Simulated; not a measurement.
Rock-salt ScN, treated with HSE06-D3(BJ) (PAW).

Run with plane-wave cutoff 460 eV, 10×10×10 k mesh, Fermi–Dirac smearing 0.01 eV, scalar-relativistic PAW data made under PBE.

Pressure at four volumes; x = ln(V/10.927 Å³). One pressure is withheld.

```tsv
V (Å³/atom)	x	P (GPa)
10.381	-0.0513	?
10.654	-0.0253	6.69
10.927	0.0000	0.47
11.473	0.0488	-9.84
```

Q: Pass a parabola P(x) through the three rows shown, estimate the bulk modulus and its pressure derivative near zero pressure, and predict the withheld pressure.

A: Slopes between the rows: (0.47 − (6.69))/(0.0000 − (-0.0253)) = -245.85 and (-9.84 − (0.47))/(0.0488 − (0.0000)) = -211.27 GPa. Their difference over the span 0.0741 is c = 34.58/0.0741 = 466.7 GPa, so P(x) = 6.69 + (-245.85)(x − (-0.0253)) + 466.7 (x − (-0.0253))(x − (0.0000)). At the middle row B = −dP/dx = −[-245.85 + 466.7 × 0.0253] = 234.0 GPa, and B′ = dB/dP = 2c/B = 4.0. At x = -0.0513 the parabola gives 13.70 GPa; the run gives 13.75 GPa. The Birch–Murnaghan fit to the energies at all volumes has B0 = 231 GPa and B′ = 4.0.
